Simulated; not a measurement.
Reaction (substitution at a C–C bond): `CCC(C)CS` + `CCN` → `CCNCS` + `CCCC`

Isolated molecules relaxed with PBE0-D4/def2-TZVP; ΔE leaves out vibrations. CCSD(T)/CBS adds triple-zeta CCSD(T) − MP2 to the extrapolated MP2 energy (def2 sets, frozen cores). DFT in def2-TZVPP. B3LYP here is the variant with VWN-RPA as its local correlation; programs differ in this. One conformer a species, not always the lowest.

Is it downhill or uphill in electronic energy at CCSD(T)/CBS, and by how much? (Estimate.)

Computed: Uphill: ΔE = +6.9 kcal/mol.

What do these levels give: PBE-D4, r2SCAN-D4, ωB97X-V, B2PLYP, PBE, PBE0, B3LYP, CCSD(T)/def2-TZVPP, HF/def2-QZVPP, HF/CBS(def2), MP2/CBS(def2), CCSD/CBS(def2)? (Best estimate.)

Computed: PBE-D4 5.4, r2SCAN-D4 5.7, ωB97X-V 5.7, B2PLYP 5.1, PBE 4.5, PBE0 4.9, B3LYP 3.8, CCSD(T)/def2-TZVPP 6.7, HF/def2-QZVPP 3.3, HF/CBS(def2) 3.3, MP2/CBS(def2) 7.7, CCSD/CBS(def2) 6.5 kcal/mol.

Largest T1 diagnostic among the species: 0.010.

In def2-TZVPP, CCSD(T) changes the Hartree–Fock value by +3.3 kcal/mol (the triples alone add +0.4 kcal/mol) and MP2 changes it by +4.1 kcal/mol. The D4 term adds +1.4 kcal/mol with B3LYP and +0.8 kcal/mol with PBE0; it sums over pairs of atoms, weighted by their polarisabilities, and B3LYP, whose exchange is more repulsive, gets the larger term.

Wall times of runs on species here (10 to 18 atoms): PBE0-D4/def2-TZVPP single point (4 runs), 1.2 to 4 s each on 2 to 4 threads, plus one NVIDIA H100 GPU for one of the runs; PBE0-D4/def2-TZVP vibrational analysis (2 runs), 47 s to 3.1 min each on 2 threads. They ran on AMD EPYC 7R13 or Arm Neoverse V1 (where recorded). Some hosts and some GPUs were shared, and the program was a development build.
